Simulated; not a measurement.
Consider the substitution at a C–C bond: `O=COCC1CO1` + NH₃ → `NCOC=O` + `C1CO1`.

Calculated with an electronic-structure code (gas phase, PBE0-D4/def2-TZVP geometries, no zero-point term in ΔE). CCSD(T)/CBS is the MP2 limit (def2-TZVPP, def2-QZVPP) plus CCSD(T) − MP2 in def2-TZVPP, frozen cores. This one scheme is used for every species. Functionals use def2-TZVPP. One conformer a species, not always the lowest.

`O=COCC1CO1`:

```xyz
13

O     0.255   -1.592   -1.514
C    -0.664   -1.836   -0.790
O    -0.846   -1.363    0.443
C     0.157   -0.470    0.941
C    -0.155    0.947    0.562
C     0.500    1.585   -0.573
O     0.908    1.858    0.761
H    -1.499   -2.506   -1.041
H     1.140   -0.752    0.560
H     0.134   -0.591    2.025
H    -1.134    1.309    0.874
H     1.199    1.004   -1.167
H     0.005    2.408   -1.080
```

NH₃:

Z-matrix (Å, degrees):
```
N
H 1 1.013
H 1 1.013 2 107.1
H 1 1.013 2 107.1 3 -114.5
```

`NCOC=O`:

Z-matrix (Å, degrees):
```
C
O 1 1.464
N 1 1.406 2 111.1
H 1 1.090 2 107.4 3 121.5
H 1 1.090 2 107.4 3 -121.5
C 2 1.326 1 115.7 3 179.8
H 3 1.010 1 112.7 2 -62.2
H 3 1.010 1 112.7 2 62.2
O 6 1.198 2 125.9 1 -0.0
H 6 1.101 2 109.7 1 180.0
```

`C1CO1`:

Z-matrix (Å, degrees):
```
C
O 1 1.416
C 1 1.458 2 59.0
H 1 1.087 2 115.3 3 110.5
H 1 1.087 2 115.3 3 -110.5
H 3 1.087 1 119.5 2 -103.5
H 3 1.087 1 119.5 2 103.5
```

```csv
level,ΔE (kJ/mol)
PBE0-D4,22.8
CCSD(T)/def2-TZVPP,28.1
```

Problem. What does CCSD(T)/CBS give? (Estimate.)

Solution. The calculation gave: +29.6 kJ/mol. The listed levels differ from it by -6.8, -1.5 kJ/mol.

Largest T1 diagnostic among the species: 0.015.

In def2-TZVPP, CCSD(T) changes the Hartree–Fock value by +13.0 kJ/mol (the triples alone add +1.8 kJ/mol) and MP2 changes it by +14.7 kJ/mol. The D4 term adds +6.8 kJ/mol with B3LYP and +4.1 kJ/mol with PBE0; it sums over pairs of atoms, weighted by their polarisabilities, and B3LYP, whose exchange is more repulsive, gets the larger term.

B3LYP here is the variant with VWN-RPA as its local correlation; programs differ in this.

CCSD(T)/CBS has its own doubt, a few kJ/mol and more with outer-core shells, so smaller differences from it don't rank the levels.

Wall-clock times of runs on species here (4 to 13 atoms): PBE0-D4/def2-TZVPP single point (4 runs), 0.46 to 3.1 s each on 2 to 4 threads, plus one NVIDIA H100 GPU for one of the runs; CCSD(T)/def2-TZVPP single point (4 runs), 1.6 s to 1.8 min each on 2 to 4 threads, plus one NVIDIA H100 GPU for one of the runs; CCSD(T)/def2-QZVPP single point, 10 s on 2 threads; PBE0-D4/def2-TZVP vibrational analysis (3 runs), 7.5 to 99 s each on 2 to 4 threads. They ran on AMD EPYC 7R13 or AMD EPYC 7R43 (where recorded). Some hosts and some GPUs were shared, so the times are rough. The program was a development build.
